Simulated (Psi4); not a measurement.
# HF/def2-TZVPD (density fitting with cc-pvqz-jkfit, sweep point 5) run of [HSO3]− (SMILES O=[SH](=O)[O-])

Aim: the vertical ionisation energy of [HSO3]− at HF/def2-TZVPD (density fitting with cc-pvqz-jkfit, sweep point 5), from 2 runs. 

The results are computed with Psi4 1.11.

6 further runs of the same task are left out: 4 that didn't finish, 2 set aside as unsound or not needed.

**1. The molecule**

[HSO3]−: 5 atoms, total charge -1, spin state singlet. As SMILES, `O=[SH](=O)[O-]`. The coordinates come from a GFN2-xTB relaxation.

Bond lengths: O1–S2 1.457 Å, S2–O3 1.457 Å, S2–O4 1.456 Å, S2–H5 1.447 Å. Angles: O1–S2–O3 115.1°, O1–S2–O4 115.2°, O3–S2–O4 115.2°, O1–S2–H5 102.9°, O3–S2–H5 102.9°, O4–S2–H5 102.9°.

**2. The energy at HF/def2-TZVPD (density fitting with cc-pvqz-jkfit, sweep point 5)**

calc.in reads:

```
memory 1.6 GB

molecule mol {
  -1 1
  O     -0.58976463    -0.48679345     2.69098890
  S     -0.11393159    -0.13624925     0.00243775
  O      1.32086187    -2.15360748    -1.20186582
  O     -2.25021028     0.81014449    -1.45110179
  H      1.63302573     1.96650570    -0.04045904
  units au
  symmetry c1
}

set {
  reference rhf
  puream true
  scf_type df
  df_basis_scf cc-pvqz-jkfit
}

energy_value = energy("hf/def2-TZVPD")
print_variables()
```

Launch:

```sh
$ psi4 calc.in calc.out -n 1
```

calc.out:

```text
[...]
  Running in c1 symmetry.
[...]
  Nuclear repulsion =  192.274096758542356
[...]
  Multiplicity = 1
[...]
  Nalpha       = 21
  Nbeta        = 21
[...]
    Number of basis functions: 175
[...]
   @DF-RHF iter   1:  -622.60129073209578    3.41460e-02   4.57808e-03 DIIS/ADIIS
[...]
   @DF-RHF iter   8:  -622.84279309869794   -8.44107e-08   3.66927e-07 DIIS
[...]
    Orbital Energies [Eh]
    ---------------------
    Doubly Occupied:
       1A    -91.975076     2A    -20.339584     3A    -20.339441
       4A    -20.339415     5A     -8.939951     6A     -6.626062
       7A     -6.625846     8A     -6.625843     9A     -1.270934
      10A     -1.126742    11A     -1.126341    12A     -0.637826
      13A     -0.508229    14A     -0.456358    15A     -0.456295
      16A     -0.331441    17A     -0.331372    18A     -0.289388
      19A     -0.289146    20A     -0.253876    21A     -0.240191
[...]
  @DF-RHF Final Energy:  -622.84279309869794
   => Energetics <=
    Nuclear Repulsion Energy =            192.2740967585423562
    One-Electron Energy =               -1251.9752008187749652
    Two-Electron Energy =                 436.8583109615346984
    Total Energy =                       -622.8427930986979391
[...]
 Multipole Moments:
 ------------------------------------------------------------------------------------
     Multipole            Electronic (a.u.)      Nuclear  (a.u.)        Total (a.u.)
 ------------------------------------------------------------------------------------
 L = 1.  Multiply by 2.5417464519 to convert [e a0] to [Debye]
 Dipole X            :         -0.5338411            0.9727971            0.4389560
 Dipole Y            :         -0.6391048            1.1713635            0.5322587
 Dipole Z            :          0.0118503           -0.0240666           -0.0122162
 Magnitude           :                                                    0.6900224
[...]
```

It took 2.7 s on 1 thread of Intel Xeon Platinum 8488C (Sapphire Rapids), shared host; peak memory 0.34 GiB.

**3. Doublet neutral HSO3, same level**

ho3s.in reads:

```
memory 1.6 GB

molecule {
  0 2
  O     -0.58976463    -0.48679345     2.69098890
  S     -0.11393159    -0.13624925     0.00243775
  O      1.32086187    -2.15360748    -1.20186582
  O     -2.25021028     0.81014449    -1.45110179
  H      1.63302573     1.96650570    -0.04045904
  units bohr
  symmetry c1
}

set basis def2-TZVPD
set reference uhf
set puream true
set scf_type df
set df_basis_scf cc-pvqz-jkfit
set maxiter 150

energy("scf")
```

Launch:

```sh
$ psi4 -n 1 ho3s.in ho3s.out
```

ho3s.out:

```text
[...]
  Running in c1 symmetry.
[...]
  Nuclear repulsion =  192.274096758542356
[...]
  Multiplicity = 2
[...]
  Nalpha       = 21
  Nbeta        = 20
[...]
    Number of basis functions: 175
[...]
   @DF-UHF iter   1:  -622.38339085934990    2.52046e-01   4.35178e-03 ADIIS/DIIS
[...]
   @DF-UHF iter  13:  -622.63439424411354    5.77128e-07   5.26277e-07 DIIS
[...]
   @S^2 Observed:                8.130651900E-01
[...]
    Orbital Energies [Eh]
    ---------------------
    Alpha Occupied:
       1A    -92.243650     2A    -20.637971     3A    -20.637548
       4A    -20.637499     5A     -9.213453     6A     -6.899502
       7A     -6.898060     8A     -6.898051     9A     -1.559975
      10A     -1.421800    11A     -1.421229    12A     -0.946966
      13A     -0.800191    14A     -0.736037    15A     -0.735898
      16A     -0.621794    17A     -0.621617    18A     -0.589572
      19A     -0.580567    20A     -0.580259    21A     -0.524288
    Alpha Virtual:
      22A      0.029899    23A      0.060842    24A      0.060847
      25A      0.068241    26A      0.120572    27A      0.131821
[...]
  @DF-UHF Final Energy:  -622.63439424411354
   => Energetics <=
    Nuclear Repulsion Energy =            192.2740967585423562
    One-Electron Energy =               -1240.5618858571465353
    Two-Electron Energy =                 425.6533948544906707
    Total Energy =                       -622.6343942441135368
  UHF NO Occupations:
  HONO-2 :   19  A 1.9900103
  HONO-1 :   20  A 1.9891595
[...]
 Multipole Moments:
 ------------------------------------------------------------------------------------
     Multipole            Electronic (a.u.)      Nuclear  (a.u.)        Total (a.u.)
 ------------------------------------------------------------------------------------
 L = 1.  Multiply by 2.5417464519 to convert [e a0] to [Debye]
 Dipole X            :         -0.2508338            0.9727971            0.7219633
 Dipole Y            :         -0.2972689            1.1713635            0.8740946
 Dipole Z            :          0.0046068           -0.0240666           -0.0194598
 Magnitude           :                                                    1.1338655
[...]
```

Wall time 4.2 s (1 thread of Intel Xeon Platinum 8488C (Sapphire Rapids), shared host); peak memory 0.35 GiB.

**4. Summary of results**

At HF/def2-TZVPD (density fitting with cc-pvqz-jkfit, sweep point 5):

| quantity | value |
| --- | --- |
| singlet [HSO3]−: total energy | -622.84279 Eh |
| singlet [HSO3]−: HOMO energy | -6.54 eV |
| singlet [HSO3]−: LUMO energy | 4.74 eV |
| singlet [HSO3]−: HOMO–LUMO gap (to an unbound level, set by the basis) | 11.28 eV |
| doublet neutral HSO3: total energy | -622.63439 Eh |
| doublet neutral HSO3: dipole moment | 2.88 D |
| doublet neutral HSO3: HOMO energy (highest over α and β) | -13.16 eV |
| doublet neutral HSO3: LUMO energy (lowest over α and β) | -4.47 eV |
| doublet neutral HSO3: ⟨S²⟩ | 0.813 |
| vertical detachment energy (to the doublet neutral) | 5.671 eV |

**Reading.** The vertical ionisation energy comes to 5.67 eV (131 kcal/mol). −ε(HOMO) before ionisation, 6.54 eV, is 0.87 eV above this ionisation energy.
